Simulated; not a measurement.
Program: an electronic-structure code.

Input file:

```yaml
crystal:
  periodic: [false, false, false]
  atoms:
    - { symbol: Al, position_ang: [0.231883, 0.038586, 0.123991] }
    - { symbol: H, position_ang: [0.171416, 0.031708, 1.706913] }
    - { symbol: H, position_ang: [1.645248, 0.092575, -0.590879] }
    - { symbol: C, position_ang: [-1.454062, -0.029384, -0.904574] }
    - { symbol: H, position_ang: [-1.963715, -0.959231, -0.615587] }
    - { symbol: H, position_ang: [-2.106264, 0.762845, -0.513003] }
    - { symbol: C, position_ang: [-1.370293, 0.065976, -2.433362] }
    - { symbol: H, position_ang: [-2.35562, 0.006852, -2.902497] }
    - { symbol: H, position_ang: [-0.915972, 1.006683, -2.754544] }
    - { symbol: H, position_ang: [-0.762221, -0.73821, -2.85506] }
basis:
  gaussian: { orbitals: def2-SVP }
hamiltonian:
  xc: hf
neb:
  order_check: false
  images: 7
  f_tol: 0.05
  max_iterations: 8
  final_atoms:
    - { symbol: Al, position_ang: [-1.95009947, 0.53767496, 0.81499389] }
    - { symbol: H, position_ang: [2.86912904, -0.14996162, 0.51021248] }
    - { symbol: H, position_ang: [2.99939526, -0.2736168, -0.21534066] }
    - { symbol: C, position_ang: [-2.41615727, 0.02222131, -1.07423776] }
    - { symbol: H, position_ang: [-2.81978938, -1.00176823, -1.04540435] }
    - { symbol: H, position_ang: [-3.26493918, 0.65005815, -1.38675774] }
    - { symbol: C, position_ang: [-1.29877451, 0.10598355, -2.12720528] }
    - { symbol: H, position_ang: [-1.64041902, -0.19225585, -3.1217719] }
    - { symbol: H, position_ang: [-0.90354937, 1.12193327, -2.21889964] }
  initial_path: idpp
```

Launched with:

```bash
$ dft run input.yaml --threads 1 --pin off --max-ram 2048MiB --backend cpu --events-out ev --progress --plain --runs-dir out
```

Question: Does this input run?

Answer: The program refused the input.

```
Error: invalid value for `neb.final_atoms`: lists 9 atoms but crystal.atoms has 10 — the final endpoint must contain the same atoms in the same order
```

The run behind this (10 atoms in its input) lasted 0.02 s of wall time on one thread of Arm Neoverse V2. The host was shared, so the time is rough. The program was a development build.
